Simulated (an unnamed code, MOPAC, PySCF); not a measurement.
HCl (SMILES Cl) and H2S (SMILES S) are pulled apart as rigid monomers along the line of their centres of mass, from the B3LYP-D3(BJ)/def2-TZVP minimum. Starting geometry (charge 0, multiplicity 1):
```xyz
5

Cl     0.554     0.186    -0.627
H      0.473     0.349     0.661
S      0.280     0.429     3.039
H     -0.851    -0.295     3.016
H      1.050    -0.662     3.182
```

Interaction energies with rigid monomers; basis-set methods are counterpoise corrected unless marked otherwise.

Rows in 3-21G, 6-31G* carry no dispersion term and start afresh at each structure (6-31G* with six Cartesian d functions). The state that AM1 reach isn't checked.

Run with the unnamed code (Gaussian basis) for Hartree–Fock, density functionals and correlated methods; MOPAC for AM1 (differences of heats of formation); PySCF for 3-21G rows, 6-31G* rows, the dispersion terms. Values without a source in brackets are computed.

```csv
H2···S3 (Å),AM1 (meV),HF/3-21G (no counterpoise) (meV),HF/6-31G* (meV),HF/aug-cc-pV(D+d)Z (meV),PBE0-D3(BJ)/def2-TZVPPD (meV)
2.15,-155.6,-42.5,86.7,66.1,-178.9
2.39,-151.2,-129.6,-28.9,-34.1,-197.7
2.75,-91.0,-134.7,-77.5,-74.5,-161.4
3.34,-36.2,-78.5,-62.0,…,-90.2
4.30,…,-28.8,-27.3,-27.2,-33.5
```

Question: Complete the blanks.

Answer: 
- 3.34, HF/aug-cc-pV(D+d)Z (meV): -59.4
- 4.30, AM1 (meV): -15.3

The unnamed code is a quantum-chemistry and plane-wave program.
